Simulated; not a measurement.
A nudged elastic band was laid between two geometries of C5H8S (14 atoms, charge 0, multiplicity 1).

Level of theory: RKS PBE-D4/STO-3G.

- movable images: 5
- climbing image: yes
- spring: 5.0 eV/Å²
- optimiser: quadratic models (default)
- start path: through a guess of the saddle point
- force threshold: 0.05 eV/Å
- iteration limit: 60
- end points: relaxed

Initial state:

```xyz
14
Properties=species:S:1:pos:R:3
C -1.895 -0.188 0.253
C -0.616 -0.411 -0.150
C -0.301 -0.815 -1.565
S -1.368 -0.999 -2.788
C 0.581 -0.244 0.812
C 1.398 1.048 0.503
H -2.150 0.106 1.284
H -2.723 -0.305 -0.470
H 0.793 -0.993 -1.708
H 1.250 -1.126 0.718
H 0.213 -0.208 1.857
H 2.256 1.135 1.197
H 0.762 1.946 0.618
H 1.786 1.028 -0.532
```

Final state:

```xyz
14
Properties=species:S:1:pos:R:3
C -1.867 -0.775 -0.157
C -0.691 0.252 -0.175
C -0.857 -0.765 -1.285
S -0.314 -1.415 -2.649
C 0.472 0.127 0.839
C 1.780 0.772 0.295
H -1.825 -1.593 0.584
H -2.889 -0.398 -0.339
H -0.969 1.299 -0.409
H 0.650 -0.946 1.057
H 0.182 0.616 1.794
H 2.598 0.672 1.031
H 1.627 1.847 0.088
H 2.090 0.279 -0.645
```

**Question.** Which bonds break or form, and what moves?

**Answer.** Bonds broken: C3–H9. Bonds formed: C1–C3, C2–H9.

**Question.** What energy profile does the band end with?

**Answer.** It converged. The highest image is number 3 of 0 to 6, 3.92 eV above the first end and 3.73 eV above the last; the last end lies 0.20 eV above the first. Neighbouring images differ by up to 3.6 eV, so the band resolves the path poorly. A vibrational analysis at the climbing image gives one clearly imaginary mode, 1419i cm⁻¹: a first-order saddle point. The orbitals stay closed-shell, which can raise the energy where a bond breaks towards radicals; this wasn't checked here. Limits of this set-up: minimal basis.

| image | path coordinate (Å) | energy (eV) | C3–H9 (Å) | C1–C3 (Å) | C2–H9 (Å) |
| --- | --- | --- | --- | --- | --- |
| 0 | 0.00 | 0.00 | 1.12 | 2.50 | 2.18 |
| 1 | 1.64 | 0.07 | 1.11 | 2.49 | 2.18 |
| 2 | 3.28 | 0.30 | 1.12 | 2.48 | 2.13 |
| 3 | 4.91 | 3.92 | 1.52 | 2.46 | 1.30 |
| 4 | 6.03 | 3.14 | 2.02 | 2.58 | 1.12 |
| 5 | 7.14 | 1.32 | 2.20 | 1.64 | 1.10 |
| 6 | 8.24 | 0.20 | 2.24 | 1.51 | 1.11 |

**Question.** What is the geometry of the highest image?

**Answer.** 
```xyz
14
Properties=species:S:1:pos:R:3:forces:R:3
C -1.990 -0.673 0.305 0.00 0.01 0.00
C -0.680 -0.233 -0.097 0.01 0.01 0.02
C -0.382 -0.380 -1.531 -0.01 -0.01 -0.01
S -0.645 -0.889 -3.010 0.01 0.00 0.00
C 0.528 -0.054 0.896 -0.01 0.01 0.00
C 1.747 0.680 0.279 0.00 0.00 0.00
H -2.643 0.031 0.845 0.00 -0.01 0.01
H -2.506 -1.415 -0.322 0.00 0.00 -0.01
H -0.585 0.895 -0.727 0.00 -0.01 0.00
H 0.829 -1.070 1.232 0.00 0.00 0.00
H 0.157 0.489 1.790 0.00 0.00 0.00
H 2.591 0.695 0.993 0.00 0.00 0.00
H 1.489 1.725 0.022 0.00 0.00 0.00
H 2.078 0.170 -0.646 0.00 0.00 0.00
```

The run took 6.7 min on 1 thread of Arm Neoverse V1, with other jobs on the host, peak memory 0.1 GiB.
